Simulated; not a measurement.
System: P2, charge 1, doublet. P2+ (parent SMILES P#P, doublet).
B3LYP-D3(BJ)/def2-TZVP minimum from the program:
```xyz
2

P      0.0000     0.0000    -0.9881
P      0.0000     0.0000     0.9881
```
Charge +1, spin multiplicity 2.

Total energies in aug-cc-pV(T+d)Z, 9 correlated electrons, 10 frozen orbitals. Radicals and triplets start from unrestricted determinants; spin-orbit coupling is neglected. Cores are frozen in correlated methods. No relativity. The UHF reference of P2+ (parent SMILES P#P, doublet) is spin-contaminated (<S^2> up to 0.43 over the pure value in the sets run). The determinant of P2+ (parent SMILES P#P, doublet) is a minimum of the SCF energy.

| method | program | energy (Eh) | minus CCSDT(Q) (mEh) |
|---|---|---|---|
| HF | unnamed code | -681.16073 | 275.19 |
| MP2 | unnamed code | -681.36735 | 68.57 |
| CCSD | unnamed code | -681.41421 | 21.71 |
| CCSD(T) | unnamed code | -681.43143 | 4.49 |
| CCSDT(Q) | unnamed code | -681.43592 | 0.00 |

Rough core times of the program's runs on a shared machine: CCSD(T) 2 min, CCSDT(Q) 20 min.
